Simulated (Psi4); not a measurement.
# COF2 (carbonyl fluoride): B3LYP/cc-pCVDZ (sweep point 2)

What is the vertical electron affinity of COF2 (carbonyl fluoride) at B3LYP/cc-pCVDZ (sweep point 2)? 

The calculation is run with Psi4 1.11.

## (1) The structure to begin with

COF2: 4 atoms, total charge 0, spin state singlet. SMILES: `O=C(F)F`. The coordinates come from a GFN2-xTB relaxation.

Bond lengths: O1–C2 1.159 Å, C2–F3 1.317 Å, C2–F4 1.317 Å. Angles: O1–C2–F3 126.8°, O1–C2–F4 126.7°, F3–C2–F4 106.5°.

## (2) The energy at B3LYP/cc-pCVDZ (sweep point 2)

job.dat

```
memory 1600 MB

molecule {
  O     -1.243810    -0.157330     0.153910
  C     -0.102510    -0.013170     0.012900
  F      0.851050    -0.823360     0.422470
  F      0.495270     0.993860    -0.589280
  units angstrom
  symmetry c1
}

set {
  basis                cc-pCVDZ
  puream               true
  scf_type             pk
  dft_radial_points    99
  dft_spherical_points 590
}

energy("b3lyp")
```

The run is started by

```
$ psi4 -i job.dat -o job.out -n 1
```

job.out:

```text
[...]
  Running in c1 symmetry.
[...]
  Nuclear repulsion =  120.047493605645485
[...]
  Multiplicity = 1
[...]
  Nalpha       = 16
  Nbeta        = 16
[...]
    Number of basis functions: 72
[...]
   @RKS iter   1:  -312.88622154359473   -8.79832e-02   9.34747e-03 ADIIS/DIIS
[...]
   @RKS iter   8:  -313.03685299792988   -2.73054e-08   3.92659e-07 DIIS
[...]
    Orbital Energies [Eh]
    ---------------------
    Doubly Occupied:
       1A    -24.761419     2A    -24.761206     3A    -19.186314
       4A    -10.436804     5A     -1.337589     6A     -1.263557
       7A     -1.124635     8A     -0.690940     9A     -0.621452
      10A     -0.575876    11A     -0.545296    12A     -0.474839
      13A     -0.474043    14A     -0.452571    15A     -0.403397
      16A     -0.358577
[...]
  @RKS Final Energy:  -313.03685299792988
   => Energetics <=
    Nuclear Repulsion Energy =            120.0474936056454851
    One-Electron Energy =                -670.9482109584071168
    Two-Electron Energy =                 266.1361684845460331
    DFT Exchange-Correlation Energy =     -28.2723041297142892
    Empirical Dispersion Energy =           0.0000000000000000
    VV10 Nonlocal Energy =                  0.0000000000000000
    Total Energy =                       -313.0368529979298842
[...]
 Multipole Moments:
 ------------------------------------------------------------------------------------
     Multipole            Electronic (a.u.)      Nuclear  (a.u.)        Total (a.u.)
 ------------------------------------------------------------------------------------
 L = 1.  Multiply by 2.5417464519 to convert [e a0] to [Debye]
 Dipole X            :          1.5037526           -1.1490408            0.3547118
 Dipole Y            :          0.1895631           -0.1454939            0.0440692
 Dipole Z            :         -0.1856490            0.1423434           -0.0433056
 Magnitude           :                                                    0.3600526
[...]
```

Wall time 4.2 s (1 thread of Intel Xeon 6975P-C (Granite Rapids), shared host); peak memory 0.65 GiB.

## (3) The doublet anion, same level

input.in

```
memory 1.6 GB

molecule {
  -1 2
  O     -1.243810    -0.157330     0.153910
  C     -0.102510    -0.013170     0.012900
  F      0.851050    -0.823360     0.422470
  F      0.495270     0.993860    -0.589280
  units angstrom
  symmetry c1
}

set {
  basis cc-pCVDZ
  reference uks
  puream true
  scf_type pk
  dft_radial_points 99
  dft_spherical_points 590
  maxiter 150
}

energy('b3lyp')
```

The run is started by

```
$ psi4 input.in input.out -n 1
```

input.out:

```text
[...]
  Running in c1 symmetry.
[...]
  Nuclear repulsion =  120.047493605645485
[...]
  Multiplicity = 2
[...]
  Nalpha       = 17
  Nbeta        = 16
[...]
    Number of basis functions: 72
[...]
   @UKS iter   1:  -312.70415338422634    9.40850e-02   1.08648e-02 ADIIS/DIIS
[...]
   @UKS iter   8:  -312.92056544293212   -1.07469e-07   6.93148e-07 DIIS
[...]
   @S^2 Observed:                7.529738640E-01
[...]
    Orbital Energies [Eh]
    ---------------------
    Alpha Occupied:
       1A    -24.424966     2A    -24.424794     3A    -18.791143
       4A     -9.997522     5A     -1.002370     6A     -0.935018
       7A     -0.751381     8A     -0.367245     9A     -0.291351
      10A     -0.254313    11A     -0.214987    12A     -0.164271
      13A     -0.137072    14A     -0.136542    15A     -0.074190
      16A     -0.010333    17A      0.244065
    Alpha Virtual:
      18A      0.404583    19A      0.571138    20A      0.601685
      21A      0.697388    22A      0.735830    23A      0.737692
      24A      0.993234    25A      1.127457    26A      1.258771
[...]
  @UKS Final Energy:  -312.92056544293212
   => Energetics <=
    Nuclear Repulsion Energy =            120.0474936056454851
    One-Electron Energy =                -681.8607257627431864
    Two-Electron Energy =                 277.5505764145373746
    DFT Exchange-Correlation Energy =     -28.6579097003718424
    Empirical Dispersion Energy =           0.0000000000000000
    VV10 Nonlocal Energy =                  0.0000000000000000
    Total Energy =                       -312.9205654429321157
[...]
 Multipole Moments:
 ------------------------------------------------------------------------------------
     Multipole            Electronic (a.u.)      Nuclear  (a.u.)        Total (a.u.)
 ------------------------------------------------------------------------------------
 L = 1.  Multiply by 2.5417464519 to convert [e a0] to [Debye]
 Dipole X            :          2.0753332           -1.1490408            0.9262924
 Dipole Y            :          0.2618199           -0.1454939            0.1163259
 Dipole Z            :         -0.2570306            0.1423434           -0.1146873
 Magnitude           :                                                    0.9405862
[...]
```

Wall time 5.7 s (1 thread of Intel Xeon 6975P-C (Granite Rapids), shared host); peak memory 0.65 GiB.

## (4) Results

At B3LYP/cc-pCVDZ (sweep point 2):

```
                                         quantity          value
                       singlet COF2: total energy  -313.03685 Eh
                      singlet COF2: dipole moment         0.92 D
                        singlet COF2: HOMO energy       -9.76 eV
                        singlet COF2: LUMO energy       -0.28 eV
                      singlet COF2: HOMO–LUMO gap        9.48 eV
                      doublet anion: total energy  -312.92057 Eh
doublet anion: HOMO energy (highest over α and β)        6.64 eV
 doublet anion: LUMO energy (lowest over α and β)       10.46 eV
                              doublet anion: ⟨S²⟩          0.753
vertical electron affinity (to the doublet anion)      -3.164 eV
```

In words: The anion lies 3.16 eV (305 kJ/mol) above the neutral: the electron isn't bound at this level, and such a value depends on the basis. Without diffuse functions anions come out too high. The HOMO (doublet anion) lies at positive energy, 6.64 eV; only total energies tell whether the electron is bound.
